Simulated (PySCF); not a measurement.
PySCF input (M06-L/def2-TZVPD):

```python
from pyscf import gto, scf, dft

mol = gto.M(
    atom='''
    C     1.22575544    0.17309225    0.00894148
    C    -0.03107836    0.64387051   -0.00922939
    H     1.47813325   -0.91357007    0.02636841
    H     2.10642756    0.82312597    0.00806544
    C    -1.09160938   -0.43922734   -0.00400391
    H    -0.69725428   -1.48823368    0.01421419
    H    -1.76093960   -0.33173915    0.86187210
    H    -1.74477312   -0.35599558   -0.88476921
    ''',
    basis='def2-tzvpd',
    charge=-1,
    spin=0,
    verbose=4,
)

mf = dft.RKS(mol, xc='m06l').density_fit(auxbasis='def2-universal-jkfit')
mf.grids.level = 4
mf.conv_tol = 1e-9
mf.max_cycle = 100
mf.max_memory = 1500
mf.kernel()
if not mf.converged:
    mf = mf.newton()
    mf.kernel(mf.make_rdm1())
mf.analyze()
```

Output from the end of the SCF on (cut off after MO #107):

```
Extra cycle  E= -117.263435023721  delta_E= 3.97e-11  |g|= 2.03e-05  |ddm|= 0.000797
converged SCF energy = -117.263435023721
**** SCF Summaries ****
Total Energy =                        -117.263435023720760
Nuclear Repulsion Energy =              63.892425181893955
One-electron Energy =                 -288.024346200856144
Two-electron Energy =                  106.868485995241429
Two-electron Coulomb Energy =          125.128548289015527
DFT Exchange-Correlation Energy =      -18.260062293774102
HOMO-LUMO gap [eV] =                     2.913070440761565
**** MO energy ****
MO #1   energy= -9.84376415596117  occ= 2
MO #2   energy= -9.80462508789812  occ= 2
MO #3   energy= -9.78690283342929  occ= 2
MO #4   energy= -0.509532472656844 occ= 2
MO #5   energy= -0.420200555430807 occ= 2
MO #6   energy= -0.262631434958497 occ= 2
MO #7   energy= -0.186165880787271 occ= 2
MO #8   energy= -0.173536535735243 occ= 2
MO #9   energy= -0.153792128128299 occ= 2
MO #10  energy= -0.0949482576751883 occ= 2
MO #11  energy= 0.00263585380973907 occ= 2
MO #12  energy= 0.0661469965936448 occ= 2
MO #13  energy= 0.173200361630637  occ= 0
MO #14  energy= 0.182653386576386  occ= 0
MO #15  energy= 0.209301250182434  occ= 0
MO #16  energy= 0.214827913662659  occ= 0
MO #17  energy= 0.244788382984975  occ= 0
MO #18  energy= 0.250500231029469  occ= 0
MO #19  energy= 0.264516292817076  occ= 0
MO #20  energy= 0.28587765987082   occ= 0
MO #21  energy= 0.305359117279472  occ= 0
MO #22  energy= 0.305860435824747  occ= 0
MO #23  energy= 0.321455524605991  occ= 0
MO #24  energy= 0.34093814497727   occ= 0
MO #25  energy= 0.343610750466683  occ= 0
MO #26  energy= 0.359974007095831  occ= 0
MO #27  energy= 0.371936259903676  occ= 0
MO #28  energy= 0.378988006653878  occ= 0
MO #29  energy= 0.390049814249336  occ= 0
MO #30  energy= 0.39204969921764   occ= 0
MO #31  energy= 0.407945030315899  occ= 0
MO #32  energy= 0.40900303475632   occ= 0
MO #33  energy= 0.420910418545738  occ= 0
MO #34  energy= 0.429911076007869  occ= 0
MO #35  energy= 0.436031387025562  occ= 0
MO #36  energy= 0.438844229147763  occ= 0
MO #37  energy= 0.450492785342703  occ= 0
MO #38  energy= 0.460049932557768  occ= 0
MO #39  energy= 0.47418696791047   occ= 0
MO #40  energy= 0.48558670257118   occ= 0
MO #41  energy= 0.51735077022153   occ= 0
MO #42  energy= 0.530153966356923  occ= 0
MO #43  energy= 0.540377287474819  occ= 0
MO #44  energy= 0.553083428915166  occ= 0
MO #45  energy= 0.558689688900623  occ= 0
MO #46  energy= 0.565307398942287  occ= 0
MO #47  energy= 0.57043735811511   occ= 0
MO #48  energy= 0.588364383376109  occ= 0
MO #49  energy= 0.594191928291307  occ= 0
MO #50  energy= 0.617837678861712  occ= 0
MO #51  energy= 0.630087734163918  occ= 0
MO #52  energy= 0.634936151059284  occ= 0
MO #53  energy= 0.643166455783426  occ= 0
MO #54  energy= 0.678950554587363  occ= 0
MO #55  energy= 0.701650283682392  occ= 0
MO #56  energy= 0.72056423893895   occ= 0
MO #57  energy= 0.73019302716117   occ= 0
MO #58  energy= 0.741644893406999  occ= 0
MO #59  energy= 0.773665573329342  occ= 0
MO #60  energy= 0.776965686195703  occ= 0
MO #61  energy= 0.786351681394521  occ= 0
MO #62  energy= 0.828859618401859  occ= 0
MO #63  energy= 0.83914255149467   occ= 0
MO #64  energy= 0.868544185077628  occ= 0
MO #65  energy= 0.871214059029785  occ= 0
MO #66  energy= 0.886245113999613  occ= 0
MO #67  energy= 0.900948113255286  occ= 0
MO #68  energy= 0.923921721604991  occ= 0
MO #69  energy= 0.951681546919259  occ= 0
MO #70  energy= 0.969522521169402  occ= 0
MO #71  energy= 1.06621988569955   occ= 0
MO #72  energy= 1.0878939240266    occ= 0
MO #73  energy= 1.13051671446361   occ= 0
MO #74  energy= 1.15657994273224   occ= 0
MO #75  energy= 1.2754188018328    occ= 0
MO #76  energy= 1.2851217739851    occ= 0
MO #77  energy= 1.31007476054114   occ= 0
MO #78  energy= 1.37413033380062   occ= 0
MO #79  energy= 1.39087601340636   occ= 0
MO #80  energy= 1.41359861247181   occ= 0
MO #81  energy= 1.44979445671477   occ= 0
MO #82  energy= 1.48634564891863   occ= 0
MO #83  energy= 1.56647713196138   occ= 0
MO #84  energy= 1.68681835053197   occ= 0
MO #85  energy= 1.71145304467377   occ= 0
MO #86  energy= 1.82198757532879   occ= 0
MO #87  energy= 1.85265493125211   occ= 0
MO #88  energy= 1.90303580889293   occ= 0
MO #89  energy= 1.97047263225722   occ= 0
MO #90  energy= 1.97434888937818   occ= 0
MO #91  energy= 2.02381594619924   occ= 0
MO #92  energy= 2.04200743774189   occ= 0
MO #93  energy= 2.05983991877853   occ= 0
MO #94  energy= 2.08327102950451   occ= 0
MO #95  energy= 2.15825548143396   occ= 0
MO #96  energy= 2.15972160361139   occ= 0
MO #97  energy= 2.17457506300565   occ= 0
MO #98  energy= 2.19735706843515   occ= 0
MO #99  energy= 2.24152696989771   occ= 0
MO #100 energy= 2.28735385971481   occ= 0
MO #101 energy= 2.30708611512351   occ= 0
MO #102 energy= 2.34021268094134   occ= 0
MO #103 energy= 2.50804966453702   occ= 0
MO #104 energy= 2.5443395067957    occ= 0
MO #105 energy= 2.57517917886054   occ= 0
MO #106 energy= 2.6369035527034    occ= 0
MO #107 energy= 2.71479194623788   occ= 0
```
